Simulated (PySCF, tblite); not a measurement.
# 2-methylfuran (C5H6O): isotopologues and vibrational averages

How do isotopes change the rotational constants and shieldings of 2-methylfuran (C5H6O) (`Cc1ccco1`)?

Programs: PySCF 2.14.0 with density-fitted response routines of our own, and tblite 0.8.0. All values are computed, except where a source is named. Atoms count from 0 throughout.

### Step 1. The starting structure

12 atoms, charge 0, multiplicity 1; geometry from: force field or distance geometry start.

Bonds of the start (Å): C0–C1 1.44, C0–H6 1.08, C0–H7 1.10, C0–H8 1.12, C1–C2 1.37, C1–O5 1.35, C2–C3 1.30, C2–H9 1.12, C3–C4 1.42, C3–H10 1.07, C4–H11 1.08, C4–O5 1.37.

### Step 2. GFN2-xTB relaxation, lowest of a short conformer search

The job: settings as JSON, then the geometry in Å.

```
{"job": {"xc": "GFN2-xTB", "basis": "xTB", "kind": "relax"}, "charge": 0, "multiplicity": 1}
C     -2.332600    -2.322700    -1.735800
C     -1.488800    -1.913200    -0.639200
C     -1.339900    -0.695600    -0.034900
C     -0.448900    -0.745700     0.915800
C     -0.018200    -2.099500     0.985900
O     -0.670500    -2.778000    -0.005800
H     -1.827100    -2.765000    -2.586600
H     -3.007500    -3.077400    -1.304300
H     -2.946100    -1.456400    -2.082700
H     -1.960100     0.177800    -0.348700
H     -0.102400    -0.009200     1.615400
H      0.718500    -2.562200     1.627300
```

Command:

```sh
OMP_NUM_THREADS=1 python ens_run.py task.json out
```

This one command runs the whole study; its stages follow in the order run.

Output:

```text
step      E/eV     max force
  0    -484.27475    6.511
  1    -484.59109    3.589
  2    -484.73405    0.967
  3    -484.75164    0.598
  4    -484.76367    0.368
  5    -484.78342    0.315
  6    -484.78846    0.276
  7    -484.79276    0.175
  8    -484.79531    0.153
  9    -484.79744    0.118
 10    -484.79915    0.129
 11    -484.80083    0.132
 12    -484.80245    0.113
 13    -484.80399    0.105
 14    -484.80532    0.090
 15    -484.80635    0.105
 16    -484.80711    0.091
 17    -484.80771    0.055
 18    -484.80811    0.045
 19    -484.80833    0.037
 20    -484.80846    0.030
 21    -484.80859    0.032
 22    -484.80871    0.028
 23    -484.80878    0.020
 24    -484.80882    0.014
 25    -484.80884    0.013
 26    -484.80887    0.014
 27    -484.80889    0.013
 28    -484.80891    0.011
 29    -484.80892    0.008
 30    -484.80893    0.008
 31    -484.80894    0.006
 32    -484.80894    0.004
 33    -484.80894    0.004
 34    -484.80894    0.004
```

Gain 0.534 eV; displacement 0.08 Å root mean square.

### Step 3. Tight optimisation and Hessian

The job: settings as JSON, then the geometry in Å.

```
{"job": {"xc": "B3LYP", "basis": "pcSseg-1", "grid": 2, "temperatures": [298.15, 700], "kind": "geom"}, "charge": 0, "multiplicity": 1}
C     -2.368474    -2.358250    -1.724077
C     -1.510986    -1.865349    -0.613722
C     -1.384575    -0.633963    -0.043489
C     -0.413018    -0.765990     0.980997
C     -0.022649    -2.066270     0.956226
O     -0.680632    -2.740108    -0.005018
H     -1.755620    -2.780235    -2.519533
H     -3.039562    -3.139181    -1.368069
H     -2.957408    -1.538586    -2.123886
H     -1.914223     0.256143    -0.315543
H     -0.061098     0.001942     1.638990
H      0.684516    -2.617420     1.543561
```

Output:

```text
step   0  E = -7328.5799583 eV  max force = 0.64750
step   1  E = -7328.6153568 eV  max force = 0.13887
step   2  E = -7328.6163146 eV  max force = 0.01317
step   3  E = -7328.6163361 eV  max force = 0.01479
step   4  E = -7328.6163587 eV  max force = 0.00440
step   5  E = -7328.6163600 eV  max force = 0.00208
step   6  E = -7328.6163603 eV  max force = 0.00021
step   7  E = -7328.6163603 eV  max force = 0.00021
harmonic wavenumbers (cm-1): 127.1 243.5 339.5 616.7 641.6 659.2 738.9 818.1 883.7 904.0 939.3 988.4 1030.6 1063.9 1112.9 1169.5 1237.3 1251.9 1404.9 1415.7 1464.4 1481.3 1540.4 1637.0 3018.8 3071.9 3118.5 3231.7 3243.1 3272.8
```

Wall time 15 min (1 thread of Arm Neoverse V1, shared host); peak memory 0.58 GiB.

### Step 4. Displacements along the modes, parent

The job: settings as JSON, then the geometry in Å.

```
{"job": {"xc": "B3LYP", "basis": "pcSseg-1", "grid": 2, "temperatures": [298.15, 700], "kind": "vib", "mass_numbers": [12, 12, 12, 12, 12, 16, 1, 1, 1, 1, 1, 1]}, "charge": 0, "multiplicity": 1}
C     -2.368341    -2.367332    -1.725943
C     -1.527106    -1.842916    -0.618859
C     -1.383840    -0.617555    -0.042764
C     -0.400939    -0.759647     0.992405
C     -0.017456    -2.060501     0.971265
O     -0.692804    -2.736585    -0.003923
H     -1.752128    -2.776279    -2.536077
H     -3.031512    -3.169101    -1.378487
H     -2.986179    -1.564181    -2.136119
H     -1.915235     0.282767    -0.321394
H     -0.033457     0.008598     1.659680
H      0.685268    -2.644537     1.546654
```

Output:

```text
mode    cm-1    km/mol   phi_rrr   E(+)/cm-1  E(-)/cm-1
  1    127.15     0.22      -4.0      93.42      92.88
  2    243.46     6.92      -3.2      44.27      44.50
  3    339.51     2.32      -1.8      61.54      61.56
  4    616.69     7.85      -0.0     111.06     111.14
  5    641.57     1.01       0.5     115.50     115.60
  6    659.20     0.66     -62.1     116.43     120.95
  7    738.94    60.01      -0.9     136.84     136.79
  8    818.14    20.41       0.7     150.67     150.31
  9    883.66     0.02       0.2     160.98     160.91
 10    904.04     2.71       9.5     163.07     162.42
 11    939.33    19.25    -112.3     165.28     173.24
 12    988.44     2.07       2.8     178.31     178.26
 13   1030.60    21.67      72.1     188.58     183.41
 14   1063.92     2.77      -1.0     191.95     192.07
 15   1112.90     6.96     127.2     205.05     195.92
 16   1169.53    19.44     150.5     216.19     205.34
 17   1237.27    13.08    -116.5     218.66     227.12
 18   1251.87     7.01      -8.0     225.31     226.03
 19   1404.94     0.35     -16.0     252.45     253.70
 20   1415.74     5.11     -31.7     253.88     256.01
 21   1464.39    10.39       0.6     263.68     263.65
 22   1481.28    12.23     -62.8     264.41     268.98
 23   1540.39    18.13    -261.5     268.21     287.00
 24   1636.97    14.80     190.9     301.83     288.12
 25   3018.75    27.49   -1124.7     505.03     585.72
 26   3071.90    11.97     -10.9     555.56     556.38
 27   3118.55     8.18   -1473.2     512.74     618.53
 28   3231.70     3.63     -52.9     582.40     586.20
 29   3243.10     0.08    1182.3     628.64     543.67
 30   3272.78     0.10   -1705.7     532.27     654.74
```

Run time: 16 min. Hardware: 1 thread of Arm Neoverse V1, shared host; peak memory 0.59 GiB.

### Step 5. Displacements along the modes, 13C at atom 4

The job, as its differences from that of step 4:

```diff
@@ -1,2 +1,2 @@
-{"job": {"xc": "B3LYP", "basis": "pcSseg-1", "grid": 2, "temperatures": [298.15, 700], "kind": "vib", "mass_numbers": [12, 12, 12, 12, 12, 16, 1, 1, 1, 1, 1, 1]}, "charge": 0, "multiplicity": 1}
+{"job": {"xc": "B3LYP", "basis": "pcSseg-1", "grid": 2, "temperatures": [298.15, 700], "kind": "vib", "mass_numbers": [12, 12, 12, 12, 13, 16, 1, 1, 1, 1, 1, 1]}, "charge": 0, "multiplicity": 1}
 C     -2.368341    -2.367332    -1.725943
```

Output:

```text
mode    cm-1    km/mol   phi_rrr   E(+)/cm-1  E(-)/cm-1
  1    127.14     0.22       4.1      92.97      93.50
  2    242.73     6.89       3.2      44.37      44.14
  3    338.91     2.32       1.8      61.45      61.43
  4    610.48     6.20       0.1     109.99     109.92
  5    641.53     0.84      -0.5     115.59     115.49
  6    657.42     0.63      61.7     120.62     116.13
  7    733.29    60.23       0.9     136.15     136.22
  8    817.39    21.95      -0.7     150.13     150.50
  9    882.37     0.01      -0.2     160.72     160.79
 10    893.14     2.46      -5.7     160.59     160.97
 11    939.22    19.43     111.3     173.19     165.30
 12    986.16     1.81      -7.9     177.64     178.06
 13   1030.23    21.00     -74.9     183.26     188.63
 14   1063.91     2.78       1.0     192.07     191.95
 15   1103.16     9.39    -151.6     193.30     204.19
 16   1160.26    18.13    -102.5     205.35     212.76
 17   1237.23    13.19     117.3     227.14     218.63
 18   1249.16     6.39       4.4     225.45     224.98
 19   1402.94     0.96     -32.3     251.58     253.78
 20   1412.33     5.03      53.8     256.26     252.51
 21   1464.39    10.39       0.7     263.68     263.65
 22   1480.66    13.70      59.4     268.75     264.41
 23   1518.19    12.81     255.5     282.80     264.42
 24   1634.20    17.45    -218.6     286.66     302.36
 25   3018.75    27.49    1124.7     585.72     505.03
 26   3071.90    11.97      10.9     556.38     555.56
 27   3118.55     8.18    1473.2     618.53     512.74
 28   3231.32     3.53     -57.6     582.03     586.16
 29   3242.15     0.12   -1012.0     549.48     622.21
 30   3262.80     0.17    1538.3     646.19     535.69
```

Wall time 16 min (1 thread of Arm Neoverse V1, shared host); peak memory 0.59 GiB.

### Step 6. Vibrational averages by isotopologue

The job: settings as JSON, then the geometry in Å.

```
{"job": {"xc": "B3LYP", "basis": "pcSseg-1", "grid": 2, "temperatures": [298.15, 700], "kind": "iso"}, "charge": 0, "multiplicity": 1}
C     -2.368341    -2.367332    -1.725943
C     -1.527106    -1.842916    -0.618859
C     -1.383840    -0.617555    -0.042764
C     -0.400939    -0.759647     0.992405
C     -0.017456    -2.060501     0.971265
O     -0.692804    -2.736585    -0.003923
H     -1.752128    -2.776279    -2.536077
H     -3.031512    -3.169101    -1.378487
H     -2.986179    -1.564181    -2.136119
H     -1.915235     0.282767    -0.321394
H     -0.033457     0.008598     1.659680
H      0.685268    -2.644537     1.546654
```

Output:

```text
parent
  Be/MHz 8828.29 3538.775 2566.658
  B0/MHz 8758.907 3515.3 2548.406
  ZPE/cm-1 21333.3
  <sigma>(0 K)/ppm 160.566 16.253 64.154 59.245 27.700 -0.945 28.458 28.462 28.743 25.087 24.814 23.803
13C at atom 4
  Be/MHz 8751.989 3493.722 2536.505
  B0/MHz 8683.484 3470.609 2518.526
  ZPE/cm-1 21286.0
  <sigma>(0 K)/ppm 160.568 16.263 64.153 59.285 27.747 -0.837 28.458 28.462 28.743 25.087 24.816 23.807
```

Rotational constants (MHz) at equilibrium and in the ground state:

```csv
isotopologue,Be,B0,zero-point change (cm⁻¹)
parent,"8828.3, 3538.8, 2566.7","8758.9, 3515.3, 2548.4",0.0
13C at atom 4,"8752.0, 3493.7, 2536.5","8683.5, 3470.6, 2518.5",-47.4
```

Shieldings of the first species (ppm): at equilibrium, the vibrational parts at 0 K, and the averages:

```csv
atom,equilibrium,anharmonic,harmonic,0 K,298.15 K,700 K
C0,164.61,1.48,-5.52,160.57,160.11,159.13
C1,20.36,-1.64,-2.47,16.25,16.03,14.50
C2,67.72,-1.22,-2.35,64.15,63.88,62.68
C3,63.67,-1.32,-3.10,59.24,58.79,57.03
C4,31.84,-1.68,-2.47,27.70,27.92,27.40
O5,11.36,-3.88,-8.43,-0.94,-2.76,-8.99
H6,29.11,0.26,-0.92,28.46,28.42,28.31
H7,29.11,0.27,-0.92,28.46,28.42,28.32
H8,29.43,0.26,-0.94,28.74,28.62,28.34
H9,25.48,-0.11,-0.29,25.09,25.06,24.96
H10,25.23,-0.10,-0.32,24.81,24.78,24.67
H11,24.23,-0.11,-0.31,23.80,23.82,23.79
```

Isotope effects on the shieldings at 0 K (ppb; positive means more shielded):

```csv
atom,13C at atom 4
C0,2
C1,10
C2,-1
C3,40
C4,46
O5,108
H6,0
H7,0
H8,0
H9,0
H10,2
H11,4
```

### Step 7. Results

```
                  quantity                       value
               point group                          Cs
   B0 of the first species  8758.9, 3515.3, 2548.4 MHz
         zero-point energy                  21333 cm⁻¹
zero-point change of σ(O5)                  -12.30 ppm
```

**Reading.** Zero-point motion changes the shielding of O5 most, by -12.30 ppm. The largest secondary isotope effect is 108 ppb on O5, 1 bond from the change (13C at atom 4). The job flags a low mode; perturbation theory is less sure for low modes. Internal rotors are held in one well.
